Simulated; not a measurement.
Molecule: C3H10O3Si, net charge 0, singlet state. 
Geometry from a B3LYP-D3(BJ)/def2-TZVP optimisation:
```xyz
17

Si    -0.0187    -0.1084    -0.2693
O     -0.3530     1.4862    -0.2867
C      0.3783     2.4604    -1.0151
O      1.4862    -0.3275     0.3154
C      2.1111    -1.5892     0.4947
O     -1.0818    -0.8616     0.7092
C     -2.4891    -0.8693     0.5251
H     -0.1143    -0.6607    -1.6410
H      0.4719     2.1842    -2.0702
H      1.3781     2.5895    -0.5942
H     -0.1596     3.4058    -0.9492
H      1.6274    -2.1510     1.2970
H      2.0797    -2.1852    -0.4230
H      3.1533    -1.4153     0.7611
H     -2.9202    -1.5653     1.2443
H     -2.9081     0.1249     0.6965
H     -2.7588    -1.1975    -0.4837
```


Property: enthalpy of formation at 298 K (from the atomisation energy, B3LYP-D3(BJ)/def2-TZVP harmonic zero-point and thermal terms from the program, and the atoms' enthalpies of formation in the G2/97 table, which holds older values for B and Si; no spin-orbit terms, and no core term in the frozen-core levels), in kcal/mol. Valence correlation only, unless marked. Open shells are spin-unrestricted. No spin-orbit coupling. Non-relativistic. The coupled-cluster limit lacks core correlation, which all-electron functionals hold. CBS marks a two-point X^-3 extrapolation of the correlation energy; Hartree-Fock from the larger set. [CCSD(T)-MP2]/basis is that difference in the basis named.

```json
[
 {"level": "HF/6-31G", "program": "unnamed code", "enthalpy of formation at 298 K (kcal/mol)": "370.6"},
 {"level": "HF/cc-pV(T+d)Z", "program": "unnamed code", "enthalpy of formation at 298 K (kcal/mol)": "222.3"},
 {"level": "B97M-V/def2-TZVPD", "program": "unnamed code", "enthalpy of formation at 298 K (kcal/mol)": "-202.9"},
 {"level": "B3LYP/def2-TZVPD", "program": "unnamed code", "enthalpy of formation at 298 K (kcal/mol)": "-191.2"}
]
```

Predict the RI-MP2/CBS(aug-cc-pV(T+d)Z,aug-cc-pV(Q+d)Z)+[CCSD(T)-MP2]/aug-cc-pV(T+d)Z result.

-211.7 kcal/mol
